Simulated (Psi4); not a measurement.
# CHF2O (SMILES [O]C(F)F): UPBE0/6-31G(d) (spherical functions)

Aim: energy and gradient of CHF2O. 

The calculation is run with Psi4 1.11.

**1. The structure to begin with**

CHF2O has 5 atoms, charge 0, and is taken as a doublet. SMILES: `[O]C(F)F`. The shape is that of a PBE0-D4/def2-TZVP optimisation.

Bond lengths: O1–C2 1.320 Å, C2–F3 1.347 Å, C2–F4 1.347 Å, C2–H5 1.113 Å. Angles: O1–C2–F3 113.9°, O1–C2–F4 113.9°, F3–C2–F4 106.7°, O1–C2–H5 103.3°, F3–C2–H5 109.5°, F4–C2–H5 109.5°.

**2. Energy and gradient at UPBE0/6-31G(d) (spherical functions)**

Contents of chf2o.dat:

```
memory 1600 MB

molecule mol {
  0 2
  O     -0.541600    -0.387700     1.137900
  C      0.011000     0.001200     0.004100
  F      1.102700    -0.708000    -0.342800
  F     -0.825400    -0.034200    -1.051500
  H      0.303300     1.055000     0.210800
  symmetry c1
  no_reorient
  no_com
}

set {
  basis 6-31G*
  reference uks
  puream true
  e_convergence 1e-09
  d_convergence 1e-08
  scf_type pk
  dft_radial_points 99
  dft_spherical_points 590
  maxiter 200
}

e_tot, wfn = gradient('pbe0', return_wfn=True)
oeprop(wfn, 'WIBERG_LOWDIN_INDICES', 'LOWDIN_CHARGES', 'MAYER_INDICES', title='PBE0')
print_variables()
```

Run with:

```bash
$ psi4 -i chf2o.dat -o chf2o.out -n 1
```

chf2o.out:

```text
Psi4 1.11 release

gradient() will perform analytic gradient computation.

   => Loading Basis Set <=

    Name: 6-31G*
    Role: ORBITAL
    Keyword: BASIS

         ---------------------------------------------------------
                                   SCF
                              UKS Reference
                        1 Threads,   1525 MiB Core
         ---------------------------------------------------------

  ==> Geometry <==

    Molecular point group: c1
    Full point group: C1

    Geometry (in Angstrom), charge = 0, multiplicity = 2:

[... 140 lines left out ...]
   @UKS iter   1:  -313.10814417837958   -2.68218e-01   8.45037e-03 ADIIS/DIIS
[... 5 lines left out ...]
   @UKS iter   7:  -313.22104907265083   -5.35783e-05   2.58805e-05 DIIS
[... 5 lines left out ...]
   @UKS iter  13:  -313.22105643431115   -4.14957e-12   2.13450e-08 DIIS
[... 13 lines left out ...]
   @S^2 Observed:                7.532681311E-01
[... 52 lines left out ...]
    One-Electron Energy =                -682.6362108040310659
[... 28 lines left out ...]
 Dipole X            :          2.9254755           -2.7737400            0.1517355
[... 231 lines left out ...]
  "SCF TOTAL ENERGY"            =>    -313.221056434312
[... 5 lines left out ...]
  Array Variable Map:
  ----------------------------------------------------------------------------
  "CURRENT DIPOLE"              =>       0.151735535065 ... 0.081651313186 1 by 3
  "CURRENT GRADIENT"            =>       0.002401476421 ... -0.000296195268 5 by 3
  "DFT TOTAL GRADIENT"          =>       0.002401476421 ... -0.000296195268 5 by 3
  "SCF DIPOLE"                  =>       0.151735535065 ... 0.081651313186 1 by 3
  "SCF TOTAL ENERGIES"          =>    -312.839925958755 ... -313.221056434312 1 by 16
  "SCF TOTAL GRADIENT"          =>       0.002401476421 ... -0.000296195268 5 by 3

    Psi4 run time: 0:00:09.86
```

Wall time 11 s (1 thread of AMD EPYC 9B45 (Zen 5), shared host); peak memory 0.67 GiB.

**3. Summary of results**

Level: UPBE0/6-31G* (spherical functions).

```
                          quantity          value
                      total energy  -313.22106 Eh
                     dipole moment         1.39 D
HOMO energy (highest over α and β)       -9.74 eV
 LUMO energy (lowest over α and β)       -4.98 eV
                              ⟨S²⟩          0.753
          largest force on an atom     0.308 eV/Å
```

In words: The largest force is 0.31 eV/Å: the shape isn't a stationary point for this species at this level.
